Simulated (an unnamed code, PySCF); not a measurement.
Species: sum formula BN$_{2}$H$_{4}$, net charge 0, doublet state. It need not be the lowest isomer of its formula. 
Structure (B3LYP-D3(BJ)/def2-TZVP (unnamed code) minimum search):
```
B
N 1 1.3997
H 2 1.0045 1 122.53
H 2 1.0064 3 114.24 1 179.90
N 1 1.4267 2 123.93 3 175.41
H 5 1.0179 1 118.49 2 112.79
H 1 1.2037 2 119.04 3 0.59
```
Charge 0, spin multiplicity 2.


Quantity: enthalpy of formation at 298 K (from the atomisation energy, B3LYP-D3(BJ)/def2-TZVP harmonic zero-point and thermal terms from the unnamed code, and the atoms' enthalpies of formation in the G2/97 table, which holds older values for B and Si; no spin-orbit terms, and no core term in the frozen-core levels), in kcal/mol. Cores are frozen in the correlated levels unless marked. Open shells are spin-unrestricted. Spin-orbit coupling is left out. Non-relativistic. The coupled-cluster limit lacks core correlation, which all-electron functionals hold. Basis-set limits of correlation are two-point, X^-3; Hartree-Fock from the larger set. The bracket is a focal-point correction in the basis named.

```json
[
 {"level": "BLYP/def2-TZVPD", "program": "unnamed code", "enthalpy of formation at 298 K (kcal/mol)": "1.8"},
 {"level": "M06-L/def2-TZVPD", "program": "PySCF", "enthalpy of formation at 298 K (kcal/mol)": "15.8"},
 {"level": "PBE0/STO-3G", "program": "unnamed code", "enthalpy of formation at 298 K (kcal/mol)": "-61.9"},
 {"level": "PW6B95/def2-TZVPD", "program": "PySCF", "enthalpy of formation at 298 K (kcal/mol)": "8.3"}
]
```

### Question
Estimate the value at RI-MP2/CBS(aug-cc-pVTZ,aug-cc-pVQZ)+[CCSD(T)-MP2]/aug-cc-pVTZ as computed with the unnamed code.

### Answer
13.5 kcal/mol
